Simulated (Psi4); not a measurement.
Calculation: SAPT0/jun-cc-pVDZ, frozen core run with Psi4.

Psi4 input:

```
molecule {
0 1
C -0.00000057 0.00000144 0.00000007
H 0.79956854 -0.62357873 0.39758743
H 0.43065725 0.83558645 -0.55006168
H -0.60653688 0.37985571 0.82101250
H -0.62368833 -0.59186488 -0.66853834
--
0 1
Br -1.43706469 1.12699723 3.33088218
Br -2.07355395 1.75773200 5.46624052
units angstrom
symmetry c1
no_reorient
no_com
}
set basis jun-cc-pvdz
set scf_type df
set freeze_core true
energy('sapt0')
```

Part of the output:

```
    SAPT Results
  --------------------------------------------------------------------------------------------------------
    Electrostatics                 -0.20915437 [mEh]      -0.13124635 [kcal/mol]      -0.54913472 [kJ/mol]
      Elst10,r                     -0.20915437 [mEh]      -0.13124635 [kcal/mol]      -0.54913472 [kJ/mol]

    Exchange                        2.86368864 [mEh]       1.79699175 [kcal/mol]       7.51861350 [kJ/mol]
      Exch10                        2.86368864 [mEh]       1.79699175 [kcal/mol]       7.51861350 [kJ/mol]
      Exch10(S^2)                   2.85533608 [mEh]       1.79175044 [kcal/mol]       7.49668383 [kJ/mol]

    Induction                      -0.80827527 [mEh]      -0.50720039 [kcal/mol]      -2.12212642 [kJ/mol]
      Ind20,r                      -2.26404829 [mEh]      -1.42071175 [kcal/mol]      -5.94425797 [kJ/mol]
      Exch-Ind20,r                  1.90425726 [mEh]       1.19493947 [kcal/mol]       4.99962674 [kJ/mol]
      delta HF,r (2)               -0.44848423 [mEh]      -0.28142810 [kcal/mol]      -1.17749519 [kJ/mol]

    Dispersion                     -1.70462124 [mEh]      -1.06966598 [kcal/mol]      -4.47548246 [kJ/mol]
      Disp20                       -1.84938260 [mEh]      -1.16050510 [kcal/mol]      -4.85555336 [kJ/mol]
      Exch-Disp20                   0.14476136 [mEh]       0.09083913 [kcal/mol]       0.38007090 [kJ/mol]
      Disp20 (SS)                  -0.92469130 [mEh]      -0.58025255 [kcal/mol]      -2.42777668 [kJ/mol]
      Disp20 (OS)                  -0.92469130 [mEh]      -0.58025255 [kcal/mol]      -2.42777668 [kJ/mol]
      Exch-Disp20 (SS)              0.05878136 [mEh]       0.03688586 [kcal/mol]       0.15433043 [kJ/mol]
      Exch-Disp20 (OS)              0.08598001 [mEh]       0.05395327 [kcal/mol]       0.22574047 [kJ/mol]

  Total HF                          1.84625901 [mEh]       1.15854502 [kcal/mol]       4.84735236 [kJ/mol]
  Total SAPT0                       0.14163777 [mEh]       0.08887904 [kcal/mol]       0.37186990 [kJ/mol]
```
